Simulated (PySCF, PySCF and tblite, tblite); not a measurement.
# C4H9N: a path driven as rotation about a bond, and NMR exchange, part 3 of 3

PySCF and tblite. Atoms count from 0. The steps go on from the part before.

## Step 13: Second level: PBE0/cc-pVDZ + D3(BJ)

Job settings and geometry (Å):

```
{"job": {"smiles": "CN=C(C)C", "charge": 0, "mult": 1, "motion": "rotation", "what": "imine", "atoms": [2, 1], "drives": [{"terms": [["t", [3, 2, 1, 0], 0.5], ["t", [4, 2, 1, 0], 0.5]], "by": 180, "n": 12}], "study": "path", "level": {"kind": "nmr", "xc": "PBE0", "basis": "cc-pVDZ", "wide": true}, "fields": [90, 270, 800], "first": 5, "seed": 956, "refine": {"xc": "B3LYP", "basis": "def2-SVP"}, "kind": "pathvar"}, "charge": 0, "multiplicity": 1}
C      1.852904    -0.614359    -0.500513
N      0.444832    -0.864480    -0.626775
C     -0.406000    -0.118638    -0.070511
C     -0.089888     1.090246     0.771859
C     -1.855202    -0.443742    -0.249388
H      2.177962    -0.624926     0.544866
H      2.129697     0.355977    -0.924758
H      2.379113    -1.399368    -1.042642
H      0.530058     0.798575     1.620243
H      0.480168     1.810936     0.184744
H     -0.994592     1.565588     1.138936
H     -2.369739     0.395698    -0.714858
H     -1.963306    -1.325388    -0.873369
H     -2.316684    -0.626593     0.720001
```

Output:

```text
stationary points (kcal/mol above the start)
  n  kind          group   xTB      DFT    lowest mode
  0  minimum      Cs       0.00     0.00      79.6
  1  saddle       Cs      19.99    26.85    -409.1
  2  minimum      Cs      -0.00     0.00      78.3

GFN2-xTB energies: T/K, barrier G, reaction G (kcal/mol), k forward, k back (1/s)
 150.00    18.49    -0.00   7.25e-15   7.21e-15
 200.00    18.45    -0.00   5.81e-08   5.77e-08
 250.00    18.42    -0.00   0.000825    0.00082
 298.15    18.41    -0.00      0.401      0.398
 350.00    18.40    -0.00       46.9       46.7
 400.00    18.42    -0.00   1.44e+03   1.44e+03
 500.00    18.48    -0.00   1.75e+05   1.74e+05

B3LYP-D3(BJ)/def2-SVP energies: T/K, barrier G, reaction G (kcal/mol), k forward, k back (1/s)
 150.00    22.40    -0.00   1.43e-20   1.43e-20
 200.00    22.36    -0.00   3.07e-12   3.05e-12
 250.00    22.33    -0.00   3.12e-07    3.1e-07
 298.15    22.32    -0.00   0.000541   0.000539
 350.00    22.32    -0.00      0.169      0.168
 400.00    22.33    -0.00       10.5       10.4
 500.00    22.39    -0.00    3.4e+03   3.39e+03

PBE0/pcSseg-1 + D3(BJ), IEF-PCM dichloromethane energies: T/K, barrier G, reaction G (kcal/mol), k forward, k back (1/s)
 150.00    26.84    -0.00   4.85e-27   4.83e-27
 200.00    26.80    -0.00    4.3e-17   4.28e-17
 250.00    26.77    -0.00   4.09e-11   4.07e-11
 298.15    26.76    -0.00   3.01e-07   2.99e-07
 350.00    26.76    -0.00   0.000285   0.000283
 400.00    26.77    -0.00     0.0393     0.0391
 500.00    26.83    -0.00       38.9       38.8

PBE0/cc-pVDZ + D3(BJ) energies: T/K, barrier G, reaction G (kcal/mol), k forward, k back (1/s)
 150.00    25.34    -0.00    7.4e-25   7.38e-25
 200.00    25.30    -0.00   1.87e-15   1.86e-15
 250.00    25.28    -0.00   8.35e-10   8.31e-10
 298.15    25.26    -0.00   3.77e-06   3.75e-06
 350.00    25.26    -0.00    0.00245    0.00244
 400.00    25.27    -0.00      0.259      0.258
 500.00    25.33    -0.00        176        175
```

Run time: 3.1 min. Hardware: 1 thread of Arm Neoverse V1, shared host; peak memory 0.71 GiB. This counts the runs that the step sums up.

Barriers by level (kcal/mol; entropies in cal/(mol K)). Zero-point and thermal terms come from xTB in every row. ΔG‡ leaves symmetry out; the rate counts equivalent paths (a factor of 2); effective ΔG‡, where given, is the barrier that would give that rate by Eyring's equation alone:

```
                                          level    ΔE‡  with zero-point    ΔH‡  ΔS‡  ΔG‡ (298 K)  ΔE of reaction  k at 298 K (1/s)  effective ΔG‡
                                       GFN2-xTB  19.99            18.65  18.71  1.0        18.41            0.00               0.4          17.99
                          B3LYP-D3(BJ)/def2-SVP  23.90            22.57  22.62  1.0        22.32            0.00           0.00054          21.91
PBE0/pcSseg-1 + D3(BJ), IEF-PCM dichloromethane  28.35            27.01  27.06  1.0        26.76            0.00             3e-07          26.35
                          PBE0/cc-pVDZ + D3(BJ)  26.85            25.51  25.57  1.0        25.26            0.00           3.8e-06          24.85
```

## Step 14: Shieldings, start: CAM-B3LYP/pcSseg-1 in dichloromethane

Job settings and geometry (Å):

```
{"job": {"kind": "nmr", "xc": "CAM-B3LYP", "basis": "pcSseg-1", "solvent": "dichloromethane", "pop": false}, "charge": 0, "multiplicity": 1}
C      1.848641    -0.608514    -0.493024
N      0.438364    -0.898363    -0.646052
C     -0.418034    -0.139040    -0.084319
C     -0.066862     1.075589     0.753490
C     -1.882915    -0.449853    -0.249851
H      2.171508    -0.636955     0.565545
H      2.118134     0.393188    -0.879482
H      2.446413    -1.350211    -1.043332
H      0.568284     0.789355     1.608981
H      0.513941     1.803312     0.161587
H     -0.960453     1.582936     1.142276
H     -2.411359     0.399767    -0.716792
H     -2.007046    -1.344635    -0.873276
H     -2.359295    -0.617048     0.732084
```

Output:

```text
coarse grid: 10992 points
cycle   1  E = -212.3607789385  dE =  4.126e-01  |g| = 3.785e-01  |ddm| = 3.091e+00
cycle   2  E = -212.3570497327  dE =  3.729e-03  |g| = 4.458e-01  |ddm| = 6.979e-01
cycle   3  E = -212.3962005528  dE = -3.915e-02  |g| = 6.151e-02  |ddm| = 3.449e-01
cycle   4  E = -212.3969640243  dE = -7.635e-04  |g| = 2.665e-02  |ddm| = 5.473e-02
cycle   5  E = -212.3971336340  dE = -1.696e-04  |g| = 3.557e-03  |ddm| = 2.652e-02
cycle   6  E = -212.3971377161  dE = -4.082e-06  |g| = 1.030e-03  |ddm| = 6.018e-03
final grid: 104176 points
cycle   7  E = -212.4389175512  dE = -2.374e-05  |g| = 3.439e-03  |ddm| = 1.436e-02
cycle   8  E = -212.4389186544  dE = -1.103e-06  |g| = 2.806e-03  |ddm| = 4.800e-03
cycle   9  E = -212.4389205292  dE = -1.875e-06  |g| = 1.822e-04  |ddm| = 1.856e-03
cycle  10  E = -212.4389205319  dE = -2.710e-09  |g| = 1.776e-04  |ddm| = 2.837e-04
cycle  11  E = -212.4389205382  dE = -6.255e-09  |g| = 2.506e-05  |ddm| = 1.506e-04
cycle  12  E = -212.4389205384  dE = -1.560e-10  |g| = 9.500e-06  |ddm| = 3.233e-05
converged SCF energy = -212.4389205384

GIAO shielding tensors (ppm)
atom      isotropic    diamagn.    paramagn.     s11        s22        s33       span
  0 C      143.239     247.304    -104.065    126.496    128.159    175.062     48.566
  1 N      -89.591     331.029    -420.620   -408.001   -106.138    245.365    653.367
  2 C       -1.646     255.644    -257.290   -115.972    -12.364    123.399    239.371
  3 C      164.176     251.126     -86.951    149.636    162.337    180.555     30.919
  4 C      149.588     247.593     -98.006    123.720    138.862    186.181     62.461
  5 H       28.505      30.488      -1.983     24.938     27.655     32.922      7.984
  6 H       28.508      30.515      -2.007     24.932     27.701     32.892      7.961
  7 H       27.696      28.942      -1.245     24.025     27.021     32.044      8.019
  8 H       29.542      30.794      -1.252     25.628     28.272     34.727      9.099
  9 H       29.532      30.782      -1.250     25.619     28.261     34.717      9.099
 10 H       29.508      30.560      -1.051     25.605     29.422     33.498      7.893
 11 H       29.093      28.987       0.106     26.161     27.977     33.140      6.979
 12 H       29.563      29.461       0.103     26.078     28.206     34.407      8.329
 13 H       29.092      28.988       0.104     26.164     27.969     33.143      6.979
```

Wall time 12 s (1 thread of Arm Neoverse V1, shared host); peak memory 0.74 GiB.

Key values: HOMO -8.39 eV, LUMO 1.46 eV; dipole 2.82 D.

## Step 15: Single-point energy, saddle of leg 1: CAM-B3LYP/pcSseg-1 in dichloromethane

Job settings and geometry (Å):

```
{"job": {"kind": "sp", "xc": "CAM-B3LYP", "basis": "pcSseg-1", "solvent": "dichloromethane", "pop": false}, "charge": 0, "multiplicity": 1}
C      1.967989    -0.808302    -0.809917
N      0.766301    -0.318167    -0.310579
C     -0.309936     0.130150     0.120176
C     -0.420766     1.443669     0.898157
C     -1.651090    -0.583186    -0.066719
H      2.438183    -1.446417    -0.039222
H      2.718415    -0.022310    -1.051192
H      1.862760    -1.450877    -1.712964
H     -0.836628     1.265878     1.905441
H      0.565505     1.917437     0.995568
H     -1.110385     2.141315     0.391621
H     -2.373701     0.070424    -0.585643
H     -1.517993    -1.506850    -0.646000
H     -2.098654    -0.832764     0.911273
```

Output:

```text
coarse grid: 10992 points
cycle   1  E = -212.3147467143  dE =  4.928e-01  |g| = 3.962e-01  |ddm| = 3.108e+00
cycle   2  E = -212.3106725416  dE =  4.074e-03  |g| = 4.614e-01  |ddm| = 6.608e-01
cycle   3  E = -212.3516958358  dE = -4.102e-02  |g| = 6.415e-02  |ddm| = 4.076e-01
cycle   4  E = -212.3525270176  dE = -8.312e-04  |g| = 2.802e-02  |ddm| = 5.770e-02
cycle   5  E = -212.3527207175  dE = -1.937e-04  |g| = 2.554e-03  |ddm| = 3.127e-02
cycle   6  E = -212.3527232087  dE = -2.491e-06  |g| = 1.029e-03  |ddm| = 5.729e-03
final grid: 104176 points
cycle   7  E = -212.3938372124  dE = -1.890e-05  |g| = 3.040e-03  |ddm| = 9.946e-03
cycle   8  E = -212.3938380829  dE = -8.705e-07  |g| = 2.450e-03  |ddm| = 4.831e-03
cycle   9  E = -212.3938395685  dE = -1.486e-06  |g| = 1.283e-04  |ddm| = 1.915e-03
cycle  10  E = -212.3938395694  dE = -9.058e-10  |g| = 1.389e-04  |ddm| = 2.076e-04
cycle  11  E = -212.3938395735  dE = -4.077e-09  |g| = 1.882e-05  |ddm| = 1.287e-04
cycle  12  E = -212.3938395736  dE = -8.748e-11  |g| = 6.072e-06  |ddm| = 1.908e-05
converged SCF energy = -212.3938395736
```

Wall time 5.7 s (1 thread of Arm Neoverse V1, shared host); peak memory 0.61 GiB.

Key values: HOMO -6.64 eV, LUMO 1.66 eV; dipole 0.32 D.

## Step 16: Second level: CAM-B3LYP/pcSseg-1 + D3(BJ), IEF-PCM dichloromethane

Job settings and geometry (Å):

```
{"job": {"smiles": "CN=C(C)C", "charge": 0, "mult": 1, "motion": "rotation", "what": "imine", "atoms": [2, 1], "drives": [{"terms": [["t", [3, 2, 1, 0], 0.5], ["t", [4, 2, 1, 0], 0.5]], "by": 180, "n": 12}], "study": "path", "level": {"kind": "nmr", "xc": "CAM-B3LYP", "basis": "pcSseg-1", "solvent": "dichloromethane", "wide": true}, "fields": [90, 270, 800], "first": 5, "seed": 956, "refine": {"xc": "B3LYP", "basis": "def2-SVP"}, "kind": "pathvar"}, "charge": 0, "multiplicity": 1}
C      1.852904    -0.614359    -0.500513
N      0.444832    -0.864480    -0.626775
C     -0.406000    -0.118638    -0.070511
C     -0.089888     1.090246     0.771859
C     -1.855202    -0.443742    -0.249388
H      2.177962    -0.624926     0.544866
H      2.129697     0.355977    -0.924758
H      2.379113    -1.399368    -1.042642
H      0.530058     0.798575     1.620243
H      0.480168     1.810936     0.184744
H     -0.994592     1.565588     1.138936
H     -2.369739     0.395698    -0.714858
H     -1.963306    -1.325388    -0.873369
H     -2.316684    -0.626593     0.720001
```

Output:

```text
stationary points (kcal/mol above the start)
  n  kind          group   xTB      DFT    lowest mode
  0  minimum      Cs       0.00     0.00      79.6
  1  saddle       Cs      19.99    28.57    -409.1
  2  minimum      Cs      -0.00     0.00      78.3

GFN2-xTB energies: T/K, barrier G, reaction G (kcal/mol), k forward, k back (1/s)
 150.00    18.49    -0.00   7.25e-15   7.21e-15
 200.00    18.45    -0.00   5.81e-08   5.77e-08
 250.00    18.42    -0.00   0.000825    0.00082
 298.15    18.41    -0.00      0.401      0.398
 350.00    18.40    -0.00       46.9       46.7
 400.00    18.42    -0.00   1.44e+03   1.44e+03
 500.00    18.48    -0.00   1.75e+05   1.74e+05

B3LYP-D3(BJ)/def2-SVP energies: T/K, barrier G, reaction G (kcal/mol), k forward, k back (1/s)
 150.00    22.40    -0.00   1.43e-20   1.43e-20
 200.00    22.36    -0.00   3.07e-12   3.05e-12
 250.00    22.33    -0.00   3.12e-07    3.1e-07
 298.15    22.32    -0.00   0.000541   0.000539
 350.00    22.32    -0.00      0.169      0.168
 400.00    22.33    -0.00       10.5       10.4
 500.00    22.39    -0.00    3.4e+03   3.39e+03

PBE0/pcSseg-1 + D3(BJ), IEF-PCM dichloromethane energies: T/K, barrier G, reaction G (kcal/mol), k forward, k back (1/s)
 150.00    26.84    -0.00   4.85e-27   4.83e-27
 200.00    26.80    -0.00    4.3e-17   4.28e-17
 250.00    26.77    -0.00   4.09e-11   4.07e-11
 298.15    26.76    -0.00   3.01e-07   2.99e-07
 350.00    26.76    -0.00   0.000285   0.000283
 400.00    26.77    -0.00     0.0393     0.0391
 500.00    26.83    -0.00       38.9       38.8

CAM-B3LYP/pcSseg-1 + D3(BJ), IEF-PCM dichloromethane energies: T/K, barrier G, reaction G (kcal/mol), k forward, k back (1/s)
 150.00    27.07    -0.00   2.26e-27   2.26e-27
 200.00    27.03    -0.00   2.43e-17   2.42e-17
 250.00    27.00    -0.00   2.59e-11   2.58e-11
 298.15    26.99    -0.00   2.05e-07   2.04e-07
 350.00    26.99    -0.00   0.000205   0.000204
 400.00    27.00    -0.00     0.0295     0.0294
 500.00    27.06    -0.00         31       30.8
```

Wall time 3.4 min (1 thread of Arm Neoverse V1, shared host); peak memory 0.74 GiB. This counts the runs that the step sums up.

Barriers by level (kcal/mol; entropies in cal/(mol K)). Zero-point and thermal terms come from xTB in every row. ΔG‡ leaves symmetry out; the rate counts equivalent paths (a factor of 2); effective ΔG‡, where given, is the barrier that would give that rate by Eyring's equation alone:

```
                                               level    ΔE‡  with zero-point    ΔH‡  ΔS‡  ΔG‡ (298 K)  ΔE of reaction  k at 298 K (1/s)  effective ΔG‡
                                            GFN2-xTB  19.99            18.65  18.71  1.0        18.41            0.00               0.4          17.99
                               B3LYP-D3(BJ)/def2-SVP  23.90            22.57  22.62  1.0        22.32            0.00           0.00054          21.91
     PBE0/pcSseg-1 + D3(BJ), IEF-PCM dichloromethane  28.35            27.01  27.06  1.0        26.76            0.00             3e-07          26.35
CAM-B3LYP/pcSseg-1 + D3(BJ), IEF-PCM dichloromethane  28.57            27.24  27.29  1.0        26.99            0.00             2e-07          26.58
```

## Step 17: What came out

What follows sums up all 3 parts.

```
                                                 quantity                               value
barrier (PBE0/pcSseg-1 + D3(BJ), IEF-PCM dichloromethane)  ΔE‡ 28.4, ΔG‡(298 K) 26.8 kcal/mol
                                       barrier (GFN2-xTB)                   ΔE‡ 20.0 kcal/mol
                                            rate at 298 K                           3e-07 s⁻¹
                                          end of the path   the start, renumbered or mirrored
                               coalescence of $^{13}$C C3                    614 K at 800 MHz
                  stages that failed or stayed incomplete                                   1
```

What this shows: The saddle has a nearly straight angle, C0–N1–C2 (179°), which it lacks at the start: the motion passes through an in-plane inversion or a T-shaped form rather than a plain rotation or pyramidal inversion. DFT puts the top 28.4 kcal/mol above the start (xTB: 20.0); the rate from the DFT barrier is 3e-07 s⁻¹ at 298 K. An error of 1.4 kcal/mol changes that rate tenfold. The $^{13}$C lines of C3 and its partners, 2883 Hz apart at 800 MHz, merge at 614 K, so by this path alone the exchange at 298 K is slow for them; other paths were not followed. PBE0/cc-pVDZ + D3(BJ) moves the barrier from 28.4 to 26.9 kcal/mol. CAM-B3LYP/pcSseg-1 + D3(BJ), IEF-PCM dichloromethane moves the barrier from 28.4 to 28.6 kcal/mol.
